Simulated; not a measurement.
CH₄O, charge -1, doublet, at the geometry of the source list (a state made from the parent by changing its charge; the spin is typed, not shown lowest) (a gas-phase anion, which may not be bound at this level); WB97M-V/def2-SVP run with an electronic-structure code.

Input for the program:
Input:
```yaml
crystal:
  periodic: [false, false, false]
  atoms:
    - {symbol: C, position_ang: [-0.36290000, 0.00740000, 0.01720000]}
    - {symbol: O, position_ang: [0.90680000, -0.43770000, -0.39480000]}
    - {symbol: H, position_ang: [-0.49680000, -0.09510000, 1.09940000]}
    - {symbol: H, position_ang: [-1.08980000, -0.62370000, -0.49020000]}
    - {symbol: H, position_ang: [-0.53830000, 1.05070000, -0.26620000]}
    - {symbol: H, position_ang: [1.58100000, 0.09850000, 0.03460000]}
basis:
  gaussian:
    orbitals: def2-SVP
hamiltonian:
  xc: {name: wB97M-V}
total_charge: -1
magnetization: {spin_polarized: true, initial_magnetization: 1}
accuracy: high
```

What the program printed (banner, timings and long lists left out):

```
Functional definition: wB97M-V
1109 factors; integrals over basis functions are off by at most 3.5e-9 eV
208 factors; integrals over basis functions are off by at most 2.5e-9 eV
mean field evaluation 1: about -3139.9281 eV, gradient 1.3e1 eV
mean field evaluation 2: about -3140.4429 eV, gradient 8.8e0 eV
mean field evaluation 4: about -3140.7245 eV, gradient 7.1e-1 eV
mean field evaluation 8: about -3140.8938 eV, gradient 3.2e-1 eV
mean field evaluation 16: about -3140.9042 eV, gradient 1.7e-2 eV
mean field evaluation 32: about -3140.9042 eV, gradient 6.0e-7 eV
mean field -3140.90424559 eV, -115.4261020441 hartree, gradient 8.4e-8 eV, S^2 0.750706; 2 other end points of the search recorded, 0 dependent functions left out
reference -3140.90424877 eV, -115.4261021608 hartree; 10, 9 occupied and 38, 39 virtual orbitals, 1109 factors
Total energy: -3140.90424877 eV, -115.4261021608 hartree
```
